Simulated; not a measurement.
A nudged elastic band was laid between two geometries of FH + H4Si (7 atoms, charge 0, multiplicity 1).

Level of theory: RKS PBE0-D4/def2-TZVP.

- movable images: 7
- climbing image: yes
- spring: 5.0 eV/Å²
- optimiser: quadratic models (default)
- start path: through a guess of the saddle point
- force threshold: 0.05 eV/Å
- iteration limit: 60
- end points: relaxed

Image 0:

```xyz
7
Properties=species:S:1:pos:R:3
Si 0.313 -0.001 -0.192
H 0.022 -0.004 1.274
H 1.786 0.001 -0.353
H -0.279 1.219 -0.790
H -0.277 -1.219 -0.794
F -2.628 0.003 1.751
H -1.703 0.001 1.744
```

Image 8:

```xyz
7
Properties=species:S:1:pos:R:3
Si -0.279 0.001 -0.732
H -0.368 -0.003 3.380
H 0.934 0.000 0.119
H -0.327 1.221 -1.572
H -0.328 -1.217 -1.575
F -1.564 0.001 0.225
H -0.835 -0.002 2.796
```

Which bonds break or form, and what moves?

Bonds broken: Si1–H2, F6–H7. Bonds formed: Si1–F6, H2–H7. FH + H4Si becomes FH3Si + H2.

What energy profile does the band end with?

The forces met the threshold. The highest image is number 3 of 0 to 8, 130.8 kJ/mol above the first end and 227.2 kJ/mol above the last; the last end lies 96.4 kJ/mol below the first. A vibrational analysis at the climbing image gives one clearly imaginary mode, 1132i cm⁻¹: a first-order saddle point. The orbitals stay closed-shell, which can raise the energy where a bond breaks towards radicals; this wasn't checked here.

| image | path coordinate (Å) | energy (kJ/mol) | Si1–H2 (Å) | F6–H7 (Å) | Si1–F6 (Å) |
| --- | --- | --- | --- | --- | --- |
| 0 | 0.00 | 0.0 | 1.49 | 0.93 | 3.52 |
| 1 | 0.62 | 3.1 | 1.50 | 0.93 | 3.03 |
| 2 | 1.24 | 40.0 | 1.53 | 0.95 | 2.44 |
| 3 | 1.85 | 130.8 | 1.70 | 1.21 | 1.94 |
| 4 | 2.45 | 32.4 | 2.06 | 1.66 | 1.67 |
| 5 | 3.06 | -48.7 | 2.51 | 1.94 | 1.61 |
| 6 | 3.66 | -86.5 | 2.99 | 2.25 | 1.60 |
| 7 | 4.26 | -95.3 | 3.57 | 2.56 | 1.60 |
| 8 | 4.86 | -96.4 | 4.11 | 2.67 | 1.60 |

What is the geometry of the highest image?


```xyz
7
Properties=species:S:1:pos:R:3
Si -0.181 0.000 -0.035
H 0.028 -0.002 1.650
H 1.316 -0.001 -0.037
H -0.541 1.275 -0.687
H -0.543 -1.273 -0.690
F -1.903 0.000 0.855
H -0.942 -0.001 1.585
```

What are the harmonic wavenumbers there?

1132i, 133, 554, 720, 736, 934, 988, 1046, 1137, 1183, 1817, 2083, 2160, 2260, 2286 cm⁻¹.

Run time: 81 s on 2 threads of Arm Neoverse V1, with other jobs on the host, peak memory 0.15 GiB.
